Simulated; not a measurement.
Breaking the C1–S2 bond in CH4S (SMILES CS) (multiplicity 1 held, fragments rigid). Energies count from the point at 1.823 Å.
Geometry at that point (charge 0, multiplicity 1):
```xyz
6

C     -1.070    -0.435     0.078
S      0.585     0.319    -0.054
H     -1.214    -0.904     1.049
H     -1.783     0.381    -0.027
H     -1.241    -1.156    -0.718
H      1.294    -0.812     0.096
```

Signs of static correlation in cc-pV(D+d)Z, with CASSCF(4,3), from runs.

```tsv
R (Å)	T1 of restricted CCSD	⟨S²⟩ of UHF	largest double amplitude of restricted CCSD	weight of the CASSCF reference in MRCISD	CASSCF natural occupations
1.458	0.008	0.000	0.035	0.904	2.00 1.98 0.02
1.641	0.008	0.000	0.036	0.900	2.00 1.99 0.01
1.823	0.008	0.000	0.038	0.899	2.00 1.98 0.03
2.005	0.009	0.000	0.053	0.898	2.00 1.96 0.04
2.188	0.011	0.000	0.111	0.898	2.00 1.93 0.07
2.461	0.017	0.490	0.187	0.898	2.00 1.85 0.15
2.735	0.026	0.787	0.269	0.898	2.00 1.74 0.26
3.190	[?]	0.956	[?]	0.898	2.00 1.49 0.51
3.646	0.061	1.001	0.585	0.899	2.00 1.27 0.73
4.193	0.075	1.014	0.735	0.899	2.00 1.12 0.88
4.922	0.083	1.017	0.843	0.899	2.00 1.04 0.96
5.834	0.083	1.017	0.888	0.899	2.00 1.01 0.99
```

Task: What belongs in the gaps?

Result: 
- 3.190, T1 of restricted CCSD: 0.044
- 3.190, largest double amplitude of restricted CCSD: 0.425

Doubts at one or more of the structures used: active orbitals that take no part (SC-NEVPT2 on CASSCF(4,3)/cc-pV(D+d)Z); a restricted determinant that unrestricted orbitals would lower (R-CCSD(T)/cc-pV(D+d)Z); other coupled-cluster roots lie near (R-CCSD(T)/cc-pV(D+d)Z); T1 above 0.05 (R-CCSD(T)/cc-pV(D+d)Z, U-CCSD(T)/cc-pV(D+d)Z); a spin-contaminated determinant (U-CCSD(T)/cc-pV(D+d)Z); the program's own flag: other amplitudes (U-CCSD(T)/cc-pV(D+d)Z).
